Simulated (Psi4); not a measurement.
# C2H2FO− (SMILES C=C([O-])F): SCS-OMP2/pcseg-0

What is the energy difference between two shapes of C2H2FO− at SCS-OMP2/pcseg-0? 

The results are computed with Psi4 1.11.

3 further runs of the same task are left out: 2 that didn't finish, 1 set aside as unsound or not needed.

### 1 The system as given

C2H2FO−: 6 atoms, total charge -1, spin state singlet. SMILES: `C=C([O-])F`. The shape is that of a GFN2-xTB optimisation.

Bond lengths: C1–C2 1.341 Å, C2–O3 1.223 Å, C2–F4 1.506 Å, C1–H5 1.075 Å, C1–H6 1.077 Å. Angles: C1–C2–O3 136.6°, C1–C2–F4 110.1°, O3–C2–F4 113.3°, C2–C1–H5 121.9°, C2–C1–H6 119.9°, H5–C1–H6 118.2°.

### 2 The energy at SCS-OMP2/pcseg-0

Input file input.json:

```json
{
 "schema_name": "qcschema_input",
 "schema_version": 1,
 "molecule": {
  "schema_name": "qcschema_molecule",
  "schema_version": 2,
  "symbols": ["C", "C", "O", "F", "H", "H"],
  "geometry": [-0.55293386, 1.21660568, -0.31632126, 0.4450494, -0.9356034, 0.57562947, 0.95693841, -1.81725513, 2.65022751, 1.08203828, -2.68301425, -1.57763786, -0.81250664, 1.53424974, -2.30673199, -1.11856669, 2.68503626, 0.97483412],
  "molecular_charge": -1,
  "molecular_multiplicity": 1
 },
 "driver": "energy",
 "model": {
  "method": "scs-omp2",
  "basis": "pcseg-0"
 },
 "keywords": {
  "scf_type": "pk",
  "mp2_type": "conv"
 }
}
```

Launch:

```console
psi4 --qcschema input.json -n 1 --memory 1600MB
```

stdout, cut to the lines that bear on the results:

```text
[...]
  Running in c1 symmetry.
[...]
  Nuclear repulsion =  108.874243543390861
[...]
  Multiplicity = 1
[...]
  Nalpha       = 16
  Nbeta        = 16
[...]
    Number of basis functions: 40
[...]
   @RHF iter   1:  -250.32194315456405   -8.63287e-01   1.36833e-02 DIIS/ADIIS
[...]
   @RHF iter  12:  -250.44295871044301   -2.10321e-12   4.36582e-09 DIIS
[...]
    Orbital Energies [Eh]
    ---------------------
    Doubly Occupied:
       1A    -26.013745     2A    -20.286278     3A    -11.155784
       4A    -10.972622     5A     -1.308615     6A     -1.141284
       7A     -0.786527     8A     -0.523132     9A     -0.444184
      10A     -0.426028    11A     -0.413181    12A     -0.349581
      13A     -0.325188    14A     -0.300538    15A     -0.213639
      16A     -0.094026
[...]
  @RHF Final Energy:  -250.44295871044301
   => Energetics <=
    Nuclear Repulsion Energy =            108.8742435433908611
    One-Electron Energy =                -569.1256988045806793
    Two-Electron Energy =                 209.8084965507467814
    Total Energy =                       -250.4429587104430084
[...]
 Multipole Moments:
 ------------------------------------------------------------------------------------
     Multipole            Electronic (a.u.)      Nuclear  (a.u.)        Total (a.u.)
 ------------------------------------------------------------------------------------
 L = 1.  Multiply by 2.5417464519 to convert [e a0] to [Debye]
 Dipole X            :          1.6458599           -1.7606627           -0.1148029
 Dipole Y            :         -3.8253751            4.0160394            0.1906643
 Dipole Z            :         -0.5371099            0.0183335           -0.5187764
 Magnitude           :                                                    0.5645011
[...]
	SCS-MP2 Total Energy (a.u.)        :  -250.86594875281276
	SOS-MP2 Total Energy (a.u.)        :  -250.86027867861546
[...]
	MP2 Total Energy (a.u.)            :  -250.88788204784873
[...]
	SCS-OMP2 Total Energy (a.u.)       :  -250.87474086965497
	SOS-OMP2 Total Energy (a.u.)       :  -250.83456046471665
[...]
	OMP2 Total Energy (a.u.)           :  -250.88788170281333
[...]
```

The result, in JSON:

```text
{
 "driver": "energy",
 "model": {
  "method": "scs-omp2",
  "basis": "pcseg-0"
 },
 "success": true,
 "return_result": -250.87474086965497,
 "properties": {
  "calcinfo_nbasis": 40,
  "calcinfo_nmo": 40,
  "calcinfo_nalpha": 16,
  "calcinfo_nbeta": 16,
  "calcinfo_natom": 6,
  "nuclear_repulsion_energy": 108.87424354339086,
  "return_energy": -250.87474086965497,
  "scf_one_electron_energy": -569.1256988045807,
  "scf_two_electron_energy": 209.80849655074678,
  "scf_dipole_moment": [-0.11480286894357117, 0.1906643026665562, -0.5187764041816878],
  "scf_total_energy": -250.442958710443,
  "scf_iterations": 12,
  "mp2_same_spin_correlation_energy": -0.11331483063157047,
  "mp2_opposite_spin_correlation_energy": -0.3210153601323648,
  "mp2_singles_energy": 0.0,
  "mp2_doubles_energy": -0.43433019076393525,
  "mp2_correlation_energy": -0.4343301907643138,
  "mp2_total_energy": -250.87728890120732
 }
}
```

Wall time 6.6 s (1 thread of AMD EPYC 7R43 (Zen 3), shared host); peak memory 0.19 GiB.

### 3 The distorted shape, same level

Input file job.inp:

```
memory 1600 mb

molecule {
  -1 1
  C
  C 1 1.313733
  O 2 1.254353 1 137.30697
  F 2 1.484028 3 111.10434 1 -177.69243
  H 1 1.084994 2 119.97543 3 177.24385
  H 1 1.039756 5 117.82406 2 172.50559
}

set basis pcseg-0
set reference rhf
set scf_type pk
set mp2_type conv

e_tot, wfn = energy('scs-omp2', return_wfn=True)
print_variables()
```

Launch:

```console
psi4 -i job.inp -o job.out -n 1
```

job.out, cut to the lines that bear on the results:

```text
[...]
  Running in c1 symmetry.
[...]
  Nuclear repulsion =  109.342014845208993
[...]
  Multiplicity = 1
[...]
  Nalpha       = 16
  Nbeta        = 16
[...]
    Number of basis functions: 40
[...]
   @RHF iter   1:  -250.31536302681624   -8.37832e-01   1.38535e-02 DIIS/ADIIS
[...]
   @RHF iter  12:  -250.44040072244479   -3.15481e-12   4.25545e-09 DIIS
[...]
    Orbital Energies [Eh]
    ---------------------
    Doubly Occupied:
       1A    -26.019533     2A    -20.271487     3A    -11.149442
       4A    -10.970699     5A     -1.317645     6A     -1.109978
       7A     -0.800693     8A     -0.530497     9A     -0.445577
      10A     -0.428136    11A     -0.417114    12A     -0.341745
      13A     -0.330106    14A     -0.287921    15A     -0.202548
      16A     -0.097867
[...]
  @RHF Final Energy:  -250.44040072244479
   => Energetics <=
    Nuclear Repulsion Energy =            109.3420148452089933
    One-Electron Energy =                -570.1228513874120836
    Two-Electron Energy =                 210.3404358197582837
    Total Energy =                       -250.4404007224447923
[...]
 Multipole Moments:
 ------------------------------------------------------------------------------------
     Multipole            Electronic (a.u.)      Nuclear  (a.u.)        Total (a.u.)
 ------------------------------------------------------------------------------------
 L = 1.  Multiply by 2.5417464519 to convert [e a0] to [Debye]
 Dipole X            :          0.1040039           -0.1821306           -0.0781267
 Dipole Y            :          1.9296397           -1.4448116            0.4848281
 Dipole Z            :          3.5545770           -4.0802411           -0.5256642
 Magnitude           :                                                    0.7193642
[...]
	SCS-MP2 Total Energy (a.u.)        :  -250.86214917573750
	SOS-MP2 Total Energy (a.u.)        :  -250.85645891598264
[...]
	MP2 Total Energy (a.u.)            :  -250.88435712897808
[...]
	SCS-OMP2 Total Energy (a.u.)       :  -250.87107410530828
	SOS-OMP2 Total Energy (a.u.)       :  -250.83088909543179
[...]
	OMP2 Total Energy (a.u.)           :  -250.88435669682971
[...]
```

Wall time 6.3 s (1 thread of AMD EPYC 7R43 (Zen 3), shared host); peak memory 0.18 GiB.

### 4 Summary of results

Level: SCS-OMP2/pcseg-0.

```
                                                              quantity          value
                                             first shape: total energy  -250.87474 Eh
                      first shape: HOMO energy (Hartree–Fock orbitals)       -2.56 eV
                      first shape: LUMO energy (Hartree–Fock orbitals)       11.82 eV
    first shape: HOMO–LUMO gap (to an unbound level, set by the basis)       14.38 eV
                                       first shape: correlation energy     -431.8 mEh
                                         distorted shape: total energy  -250.87107 Eh
                  distorted shape: HOMO energy (Hartree–Fock orbitals)       -2.66 eV
                  distorted shape: LUMO energy (Hartree–Fock orbitals)       11.80 eV
distorted shape: HOMO–LUMO gap (to an unbound level, set by the basis)       14.46 eV
                                   distorted shape: correlation energy     -430.7 mEh
                                energy change with the atoms displaced       0.100 eV
```

With the atoms displaced the energy rises by 0.10 eV (9.6 kJ/mol). The first shape isn't relaxed at this level, so the change isn't measured from a minimum.
